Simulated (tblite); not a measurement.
C₄H₈NP.
Structure used (GFN2-xTB), in Å, numbered top down from 1:
```
atom  x, y, z in Å
C1     2.044   -0.496    0.327
C2     0.726   -0.146   -0.223
C3    -0.544   -0.455   -0.322
C4    -1.623   -1.384    0.045
P5    -0.163    1.074   -1.273
N6    -0.550    2.275   -0.072
H7     2.402    0.304    0.975
H8     2.766   -0.624   -0.479
H9     1.981   -1.419    0.903
H10   -2.405   -0.849    0.583
H11   -1.238   -2.183    0.678
H12   -2.068   -1.817   -0.850
H13   -1.458    2.692   -0.247
H14    0.131    3.028   -0.067
```

Computed with GFN2-xTB (tblite): harmonic, unscaled wavenumbers at the GFN2-xTB geometry, gas phase. Errors from tens to a few hundred cm⁻¹ against measured bands are possible. One conformer, not necessarily the lowest.

Harmonic wavenumbers (cm⁻¹): 84.4, 88.0, 100.9, 151.2, 161.3, 192.6, 300.7, 348.4, 401.8, 616.1, 638.7, 731.7, 812.7, 835.4, 901.0, 1000.1, 1025.6, 1053.9, 1057.2, 1195.3, 1383.7, 1384.6, 1457.5, 1459.8, 1467.0, 1467.7, 1507.5, 1873.5, 2996.7, 2998.2, 3000.2, 3002.2, 3009.3, 3010.1, 3367.9, 3386.4.

A = 3208, B = 2617, C = 1733 MHz; mass 101.039 u (most abundant isotopes); point group Cs, symmetry number 1.

**Question.** Zero-point energy?

**Answer.** Half the sum of the wavenumbers: 24235 cm⁻¹ = 69.29 kcal/mol.

**Question.** Entropy at 350 K, 1 bar (ideal gas, RRHO, classical rotation)?

**Answer.** Translation 40.57, rotation 27.97, vibration 27.87: S = 96.4 cal/(mol K).

**Question.** And Cp and H(350 K) − H(0)?

**Answer.** Cp = 34.11 cal/(mol K), of which vibrations give 26.16 (their classical limit is 36 R = 71.5); H(350 K) − H(0) = 7.80 kcal/mol without the zero-point energy, 5.01 from vibrations.

**Question.** Which modes carry the vibrational entropy at 350 K?

**Answer.** 84.4 cm⁻¹: 4.10; 88.0 cm⁻¹: 4.02; 100.9 cm⁻¹: 3.75; 151.2 cm⁻¹: 2.96; 161.3 cm⁻¹: 2.84; 192.6 cm⁻¹: 2.50 cal/(mol K); the other 30 give 7.69 together.

**Question.** What must be added to the electronic energy to get the Gibbs energy at 350 K and 1 bar?

**Answer.** ZPE + [H(350 K) − H(0)] − T·S = 69.29 + 7.80 − 33.74 = 43.35 kcal/mol.

**Question.** How do the functions run with temperature in this model?

**Answer.** 
```json
{"T (K)": "150", "S (cal/(mol K))": "73.6", "Cp (cal/(mol K))": "21.5", "H − H(0) (kcal/mol)": "2.24", "G − H(0) (kcal/mol)": "-8.80", "ln q(vib)": "2.43"}
{"T (K)": "250", "S (cal/(mol K))": "86.1", "Cp (cal/(mol K))": "27.8", "H − H(0) (kcal/mol)": "4.70", "G − H(0) (kcal/mol)": "-16.81", "ln q(vib)": "4.69"}
{"T (K)": "298.15", "S (cal/(mol K))": "91.2", "Cp (cal/(mol K))": "30.8", "H − H(0) (kcal/mol)": "6.11", "G − H(0) (kcal/mol)": "-21.08", "ln q(vib)": "5.73"}
{"T (K)": "400", "S (cal/(mol K))": "101.2", "Cp (cal/(mol K))": "37.1", "H − H(0) (kcal/mol)": "9.58", "G − H(0) (kcal/mol)": "-30.89", "ln q(vib)": "7.83"}
{"T (K)": "600", "S (cal/(mol K))": "118.2", "Cp (cal/(mol K))": "47.0", "H − H(0) (kcal/mol)": "18.04", "G − H(0) (kcal/mol)": "-52.87", "ln q(vib)": "11.69"}
{"T (K)": "900", "S (cal/(mol K))": "139.3", "Cp (cal/(mol K))": "56.9", "H − H(0) (kcal/mol)": "33.74", "G − H(0) (kcal/mol)": "-91.60", "ln q(vib)": "16.95"}
```

q(vib) and H(0) count from the zero-point level.

Hindered rotation and anharmonicity are outside this model. Other conformers, if any are populated, would add a mixing term that is left out.
